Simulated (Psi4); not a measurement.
# PBE/def2-SVPD run of BPH3F (SMILES FBP)

Aim: the vertical electron affinity of BPH3F at PBE/def2-SVPD, from 2 runs. 

Program for the calculation: Psi4 1.11.

1 further run of the same task is left out (set aside as unsound or not needed).

## Step 1: The structure to begin with

The species is BPH3F (6 atoms), meant as a singlet with charge 0. SMILES: `FBP`. The coordinates come from a GFN2-xTB relaxation. This is one conformer, not always the lowest.

Bond lengths: F1–B2 1.315 Å, B2–P3 1.888 Å, B2–H4 1.174 Å, P3–H5 1.380 Å, P3–H6 1.381 Å. Angles: F1–B2–P3 119.3°, F1–B2–H4 116.7°, P3–B2–H4 123.7°, B2–P3–H5 98.2°, B2–P3–H6 98.4°, H5–P3–H6 95.7°.

## Step 2: The energy at PBE/def2-SVPD

calc.in

```
memory 1600 MB

molecule {
  0 1
  F     -1.238930    -1.193530     0.673800
  B     -0.166900    -0.827020     0.005390
  P      0.654190     0.824070     0.409390
  H      0.286690    -1.614800    -0.737810
  H      0.951110     1.217450    -0.879180
  H     -0.486160     1.593830     0.528400
  symmetry c1
  no_reorient
  no_com
}

set {
  basis def2-SVPD
  reference rks
  puream true
  e_convergence 1e-09
  d_convergence 1e-08
  scf_type pk
  dft_radial_points 99
  dft_spherical_points 590
}

E, wfn = energy("pbe", return_wfn=True)
oeprop(wfn, "MULLIKEN_CHARGES", "MAYER_INDICES", "WIBERG_LOWDIN_INDICES", title="PBE")
```

Started as:

```sh
$ psi4 -n 1 calc.in calc.out
```

calc.out:

```text
[...]
  Running in c1 symmetry.
[...]
  Nuclear repulsion =   89.428122497960914
[...]
  Multiplicity = 1
[...]
  Nalpha       = 16
  Nbeta        = 16
[...]
    Number of basis functions: 91
[...]
   @RKS iter   1:  -467.26896014555422   -2.12491e-01   5.05123e-03 DIIS/ADIIS
[...]
   @RKS iter  12:  -467.38866683699223   -1.13687e-12   2.66621e-09 DIIS
[...]
    Orbital Energies [Eh]
    ---------------------
    Doubly Occupied:
       1A    -76.293881     2A    -24.291630     3A     -6.580858
       4A     -6.309261     5A     -4.531489     6A     -4.529862
       7A     -4.526706     8A     -1.111508     9A     -0.603713
      10A     -0.500981    11A     -0.430870    12A     -0.418046
      13A     -0.388794    14A     -0.356675    15A     -0.293668
      16A     -0.241533
[...]
  @RKS Final Energy:  -467.38866683699223
   => Energetics <=
    Nuclear Repulsion Energy =             89.4281224979609135
    One-Electron Energy =                -823.4232883722526140
    Two-Electron Energy =                 305.1615377208024142
    DFT Exchange-Correlation Energy =     -38.5550386835029144
    Empirical Dispersion Energy =           0.0000000000000000
    VV10 Nonlocal Energy =                  0.0000000000000000
    Total Energy =                       -467.3886668369922290
[...]
 Multipole Moments:
 ------------------------------------------------------------------------------------
     Multipole            Electronic (a.u.)      Nuclear  (a.u.)        Total (a.u.)
 ------------------------------------------------------------------------------------
 L = 1.  Multiply by 2.5417464519 to convert [e a0] to [Debye]
 Dipole X            :          2.7714578           -2.6841292            0.0873286
 Dipole Y            :          2.7271427           -2.4931913            0.2339514
 Dipole Z            :        -21.3406034           21.0579930           -0.2826104
 Magnitude           :                                                    0.3771315
[...]
  Mulliken Charges: (a.u.)
   Center  Symbol    Alpha    Beta     Spin     Total
       1     F     4.64266  4.64266  0.00000 -0.28532
       2     B     2.58035  2.58035  0.00000 -0.16070
       3     P     7.70073  7.70073  0.00000 -0.40145
       4     H     0.31338  0.31338  0.00000  0.37324
       5     H     0.38111  0.38111  0.00000  0.23778
       6     H     0.38178  0.38178  0.00000  0.23645
   Total alpha = 16.00000, Total beta = 16.00000, Total charge =  0.00000
  Mayer Bond Indices:
[...]
```

Wall time 14 s (1 thread of Intel Xeon Platinum 8488C (Sapphire Rapids), shared host); peak memory 0.75 GiB.

## Step 3: The doublet anion: energy and gradient at UPBE/def2-SVPD

bfh3p.json

```json
{
  "schema_name": "qcschema_input",
  "schema_version": 1,
  "molecule": {
    "schema_name": "qcschema_molecule",
    "schema_version": 2,
    "symbols": ["F", "B", "P", "H", "H", "H"],
    "geometry": [-2.34123839, -2.25544482, 1.27329746, -0.31539529, -1.5628413, 0.01018562, 1.23623993, 1.55726661, 0.77363498, 0.54176558, -3.05152975, -1.39425883, 1.79733741, 2.30064707, -1.66140941, -0.91870925, 3.01190219, 0.99853128],
    "molecular_charge": -1,
    "molecular_multiplicity": 2,
    "fix_symmetry": "c1"
  },
  "driver": "gradient",
  "model": {
    "method": "pbe",
    "basis": "def2-SVPD"
  },
  "keywords": {
    "reference": "uks",
    "puream": true,
    "e_convergence": 1e-09,
    "d_convergence": 1e-08,
    "scf_type": "pk",
    "dft_radial_points": 99,
    "dft_spherical_points": 590,
    "maxiter": 200,
    "scf_properties": ["WIBERG_LOWDIN_INDICES", "MAYER_INDICES", "LOWDIN_CHARGES"]
  }
}
```

Started as:

```sh
$ psi4 --qcschema bfh3p.json -n 1 --memory 1600MB
```

stdout (excerpt; [...] marks lines left out):

```text
[...]
  Running in c1 symmetry.
[...]
  Nuclear repulsion =   89.428122536243592
[...]
  Multiplicity = 2
[...]
  Nalpha       = 17
  Nbeta        = 16
[...]
    Number of basis functions: 91
[...]
   @UKS iter   1:  -467.05576607268443    7.03380e-04   7.36993e-03 DIIS/ADIIS
[...]
   @UKS iter  14:  -467.36134515490130   -3.43334e-11   6.69252e-09 DIIS
[...]
   @S^2 Observed:                7.534575355E-01
[...]
  @UKS Final Energy:  -467.36134515490130
   => Energetics <=
    Nuclear Repulsion Energy =             89.4281225362435919
    One-Electron Energy =                -830.7674667760651346
    Two-Electron Energy =                 312.7839457160661709
    DFT Exchange-Correlation Energy =     -38.8059466311459076
    Empirical Dispersion Energy =           0.0000000000000000
    VV10 Nonlocal Energy =                  0.0000000000000000
    Total Energy =                       -467.3613451549013007
[...]
 Multipole Moments:
 ------------------------------------------------------------------------------------
     Multipole            Electronic (a.u.)      Nuclear  (a.u.)        Total (a.u.)
 ------------------------------------------------------------------------------------
 L = 1.  Multiply by 2.5417464519 to convert [e a0] to [Debye]
 Dipole X            :         -1.8634659            1.4303349           -0.4331310
 Dipole Y            :         -1.8508626            2.2777050            0.4268424
 Dipole Z            :          2.2561581           -2.0361758            0.2199823
 Magnitude           :                                                    0.6466754
[...]
  -Total Gradient:
     Atom            X                  Y                   Z
    ------   -----------------  -----------------  -----------------
       1        0.067726798943     0.020098654173    -0.045429387966
       2       -0.047420526554    -0.013136000722     0.029207689892
       3       -0.029442837913     0.014100192576    -0.031593857401
       4       -0.012249076298     0.014483739952     0.019579191741
       5       -0.007763726178    -0.011865226365     0.029189212677
       6        0.029151424864    -0.023660511928    -0.000938506098
[...]
```

The result, in JSON:

```text
{
 "driver": "gradient",
 "model": {
  "method": "pbe",
  "basis": "def2-SVPD"
 },
 "success": true,
 "return_result": [0.06772679894349742, 0.020098654172846814, -0.04542938796623003, -0.047420526553800385, -0.013136000722307506, 0.02920768989151029, -0.02944283791302943, 0.014100192576092553, -0.03159385740075704, -0.012249076297548983, 0.014483739952080577, 0.01957919174068387, -0.007763726177852717, -0.011865226364827453, 0.02918921267681196, 0.029151424863863046, -0.023660511928053157, -0.0009385060977189219],
 "properties": {
  "calcinfo_nbasis": 91,
  "calcinfo_nmo": 91,
  "calcinfo_nalpha": 17,
  "calcinfo_nbeta": 16,
  "calcinfo_natom": 6,
  "nuclear_repulsion_energy": 89.42812253624359,
  "return_energy": -467.3613451549013,
  "return_gradient": [0.06772679894349742, 0.020098654172846814, -0.04542938796623003, -0.047420526553800385, -0.013136000722307506, 0.02920768989151029, -0.02944283791302943, 0.014100192576092553, -0.03159385740075704, -0.012249076297548983, 0.014483739952080577, 0.01957919174068387, -0.007763726177852717, -0.011865226364827453, 0.02918921267681196, 0.029151424863863046, -0.023660511928053157, -0.0009385060977189219],
  "scf_one_electron_energy": -830.7674667760651,
  "scf_two_electron_energy": 312.78394571606617,
  "scf_xc_energy": -38.80594663114591,
  "scf_dipole_moment": [-0.433131001591873, 0.4268423722784409, 0.21998232650773497],
  "scf_total_energy": -467.3613451549013,
  "scf_total_gradient": [0.06772679894349742, 0.020098654172846814, -0.04542938796623003, -0.047420526553800385, -0.013136000722307506, 0.02920768989151029, -0.02944283791302943, 0.014100192576092553, -0.03159385740075704, -0.012249076297548983, 0.014483739952080577, 0.01957919174068387, -0.007763726177852717, -0.011865226364827453, 0.02918921267681196, 0.029151424863863046, -0.023660511928053157, -0.0009385060977189219],
  "scf_iterations": 14
 }
}
```

It took 27 s on 1 thread of Intel Xeon Platinum 8488C (Sapphire Rapids), shared host; peak memory 0.76 GiB.

## Step 4: Summary of results

Level: PBE/def2-SVPD.

```
                                         quantity          value
                      singlet BPH3F: total energy  -467.38867 Eh
                     singlet BPH3F: dipole moment         0.96 D
                       singlet BPH3F: HOMO energy       -6.57 eV
                       singlet BPH3F: LUMO energy       -2.17 eV
                     singlet BPH3F: HOMO–LUMO gap        4.40 eV
                      doublet anion: total energy  -467.36135 Eh
doublet anion: HOMO energy (highest over α and β)        3.62 eV
 doublet anion: LUMO energy (lowest over α and β)        4.13 eV
                              doublet anion: ⟨S²⟩          0.753
          doublet anion: largest force on an atom     4.319 eV/Å
vertical electron affinity (to the doublet anion)      -0.743 eV
```

The anion lies 0.74 eV (17.1 kcal/mol) above the neutral: the electron isn't bound at this level, and such a value depends on the basis. Mulliken charges (singlet BPH3F) run from -0.40 on P3 to +0.37 on H4; in a basis this large or diffuse they mean little. The HOMO (doublet anion) lies at positive energy, 3.62 eV, as semi-local functionals often give for anions; only total energies tell whether the electron is bound.
